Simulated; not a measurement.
The N1–H2 bond of NH3 (SMILES N) is stretched (multiplicity 1, the rest rigid).
Geometry at rest (charge 0, multiplicity 1):
```xyz
4

N      0.00036    -0.00091     0.11165
H     -0.58557    -0.73738    -0.26462
H     -0.34891     0.87822    -0.25226
H      0.93195    -0.13449    -0.26464
```

Cores are frozen in the correlated methods.

Run with an electronic-structure code (Gaussian basis) for Hartree–Fock, density functionals and correlated methods. Values without a source in brackets are computed.

Energies above the point at 1.014 Å (the B3LYP-D3(BJ) bond length), FCI/6-31G (kcal/mol): 8.00 at 0.912 Å; 3.15 at 1.115 Å; 99.92 at 3.243 Å.

### Question
Take the last value as the depth D of a Morse curve D(1 − e^(−a(R − R₀)))², fit a and R₀ to the two near points, and test it at 1.368 and 1.774 Å.

### Answer

With D = 99.9, both near points (counted from the curve's value at 1.014 Å) are met by a = 2.21 Å⁻¹ and R₀ = 1.026 Å, so k = 2Da² = 974 kcal/(mol Å²). The curve then gives 28.1 and 65.2 kcal/mol; the level itself gives 28.7 and 69.5, so Morse is off by -0.6 and -4.3.

The program is a quantum-chemistry and plane-wave code.
